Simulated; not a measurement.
Reaction: C2H2O (SMILES C#CO) → C2H (SMILES [C]#C, doublet) + HO (SMILES [OH], doublet) (the C-O bond breaks)
Each species at its own B3LYP-D3(BJ)/def2-TZVP minimum, one conformer.

Total energies in hartree. Radicals and triplets start from unrestricted determinants; spin-orbit coupling is neglected. Cores are frozen in correlated methods. No relativity. The UHF reference of C2H ([C]#C, doublet) is spin-contaminated (<S^2> up to 0.36 over the pure value in the sets run).

```tsv
species	HF/cc-pVTZ	CCSD(T)/cc-pVTZ	HF/cc-pVQZ	CCSD(T)/cc-pVQZ	CCSDT(Q)/cc-pVTZ
1: C2H2O (SMILES C#CO)	-151.72785	-152.30357	-151.73904	-152.34972	-152.30516
2: C2H (SMILES [C]#C, doublet)	-76.17745	-76.46716	-76.18236	-76.48720	-76.46970
3: HO (SMILES [OH], doublet)	-75.41896	-75.63769	-75.42557	-75.66159	-75.63817
```

Q: Work out the bond dissociation energy (enthalpy at 298 K, B3LYP-D3(BJ) rigid-rotor harmonic-oscillator terms) in kcal/mol: take Hartree-Fock from cc-pVQZ, extrapolate the CCSD(T) correlation energy as X^-3 (X = 3, 4), and add CCSDT(Q) - CCSD(T) in cc-pVTZ. The further terms named in the bracket sum to -0.00646 hartree. 1 hartree = 627.51 kcal/mol.

A: 
Species 1: correlation (64·(-0.61068) - 27·(-0.57572))/37 = -0.63619; step -0.00159; E1 = -151.73904 + (-0.63619) + (-0.00159) = -152.37682
Species 2: correlation (64·(-0.30484) - 27·(-0.28971))/37 = -0.31588; step -0.00254; E2 = -76.18236 + (-0.31588) + (-0.00254) = -76.50078
Species 3: correlation (64·(-0.23602) - 27·(-0.21873))/37 = -0.24864; step -0.00048; E3 = -75.42557 + (-0.24864) + (-0.00048) = -75.67469
-1·E1 +1·E2 +1·E3 -0.00646 = 0.19489 hartree = 122.3 kcal/mol.
